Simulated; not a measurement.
Input (HF/def2-TZVP):

Input:
```yaml
crystal:
  periodic: [false, false, false]
  atoms:
    - {symbol: Be, position_ang: [-0.00000000, -0.00000000, -0.26442914]}
    - {symbol: H, position_ang: [0.00000000, 0.00000000, 1.05771654]}
basis:
  gaussian:
    orbitals: def2-TZVP
hamiltonian:
  xc: {name: HF}
total_charge: 1
relax: {f_tol: 0.003, max_steps: 100}
```

Output:

```
Functional definition: HF
integrals: 0.00 GiB planned
204 factors; their error is unknown
mean field: 0.04 GiB planned
mean field evaluation 1: about -403.9500 eV, gradient 7.8e0 eV
mean field evaluation 2: about -404.1145 eV, gradient 1.8e0 eV
mean field evaluation 4: about -404.1375 eV, gradient 7.2e-2 eV
mean field evaluation 8: about -404.1364 eV, gradient 7.5e-6 eV
mean field -404.13639207 eV, -14.8517384751 hartree, gradient 7.5e-6 eV, S^2 0.000000; 0 other end points of the search recorded, 0 dependent functions left out
the calculation of the forces begins
reference -404.13639207 eV, -14.8517384751 hartree; 2, 2 occupied and 23, 23 virtual orbitals, 204 factors
relax step   1: F+E_penalty+E_count = -404.13639207 eV  Δ(F+E_penalty+E_count) = +0.000e0 eV  max|allowed force component| = 1.453e-1 eV/Å  Δτ_max = 0.0000 Å  (22 SCF iters, accepted)
these checks for a lower state are left out or cut short: starts, cluster_reference, orbital_swaps, neighbouring_geometries, increment
integrals: 0.00 GiB planned
204 factors; their error is unknown
mean field: 0.04 GiB planned
mean field evaluation 16: about -404.1370 eV, gradient 2.1e-5 eV
mean field -404.13698545 eV, -14.8517602814 hartree, gradient 2.1e-5 eV, S^2 0.000000; 0 other end points of the search recorded, 0 dependent functions left out
the calculation of the forces begins
reference -404.13698545 eV, -14.8517602814 hartree; 2, 2 occupied and 23, 23 virtual orbitals, 204 factors
relax step   2: F+E_penalty+E_count = -404.13698545 eV  Δ(F+E_penalty+E_count) = -5.934e-4 eV  max|allowed force component| = 2.768e-2 eV/Å  Δτ_max = 0.0034 Å  (16 SCF iters, accepted)
these checks for a lower state are left out or cut short: starts, cluster_reference, orbital_swaps, neighbouring_geometries, increment
integrals: 0.00 GiB planned
204 factors; their error is unknown
mean field: 0.04 GiB planned
mean field -404.13700736 eV, -14.8517610867 hartree, gradient 3.7e-5 eV, S^2 0.000000; 0 other end points of the search recorded, 0 dependent functions left out
the calculation of the forces begins
reference -404.13700736 eV, -14.8517610867 hartree; 2, 2 occupied and 23, 23 virtual orbitals, 204 factors
relax step   3: F+E_penalty+E_count = -404.13700736 eV  Δ(F+E_penalty+E_count) = -2.191e-5 eV  max|allowed force component| = 1.266e-4 eV/Å  Δτ_max = 0.0008 Å  (12 SCF iters, accepted)
integrals: 0.00 GiB planned
204 factors; their error is unknown
mean field: 0.04 GiB planned
mean field evaluation 32: about -403.9477 eV, gradient 7.8e0 eV
mean field -404.13700736 eV, -14.8517610867 hartree, gradient 3.7e-5 eV, S^2 0.000000; 1 other end points of the search recorded, 0 dependent functions left out
the calculation of the forces begins
reference -404.13700736 eV, -14.8517610867 hartree; 2, 2 occupied and 23, 23 virtual orbitals, 204 factors
Total energy: -404.13700736 eV, -14.8517610867 hartree
Atom 0 at    -0.000000    -0.000000    -0.260215 Å, force    -0.000000     0.000000    -0.000127 eV/Å
Atom 1 at     0.000000     0.000000     1.053503 Å, force     0.000000    -0.000000     0.000127 eV/Å
Dipole moment:    -0.000000    -0.000000    -0.788500 e Å
```
